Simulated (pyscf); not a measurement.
PySCF, gas phase, ωB97X-D3(BJ)/def2-SVP geometries. Correlated levels are frozen-core, on RHF or UHF. ΔMP2 is the change of the MP2 total energy from the triple- to the quadruple-zeta basis.

Task: Estimate by transition-state theory (the high-pressure limit) the rate constant of `[SH2]` + `[CH2]=[CH2]` -> `[CH3][CH2][SH]` (singlet surface; H–S broken, C–S, C–H formed) at 900 K, with CCSD(T)/def2-TZVPP + ΔMP2(QZVPP) energies (ideal gas, 1 atm, RRHO with modes under 100 cm⁻¹ raised to 100, one conformer, R ln 2 for rigid chiral ones; no tunnelling).

Result: The electronic barrier is 49.0 kcal/mol and the thermal terms add +28.9, so ΔG‡ = 77.8 kcal/mol. With k_BT/h = 1.88e+13 s⁻¹ and RT = 1.788 kcal/mol, and a volume of 1.23e-19 cm³ per molecule at 1 atm, k = 2.9e-25 cm³ molecule⁻¹ s⁻¹. The product is born with the 72 kcal/mol of the reverse barrier and needs collisions to keep. Wigner's tunnelling factor for 1331i cm⁻¹ would be 1.19. A shift of 1 kcal/mol in the barrier changes k by a factor 1.7. On the product side the descent keeps the saddle's mirror plane and ends in an eclipsed structure (a top of the methyl rotation, not a stable conformer), 3.6 kcal/mol over the lowest minimum found and 74.6 kcal/mol under the saddle at ωB97X-D3(BJ). At ωB97X-D3(BJ) the barrier from the zero used here is 51.0 kcal/mol. This is the saddle that the search found; another between the same sides may lie lower. The CCSD(T) − MP2 part came from the unnamed code, without density fitting, on the same reference.
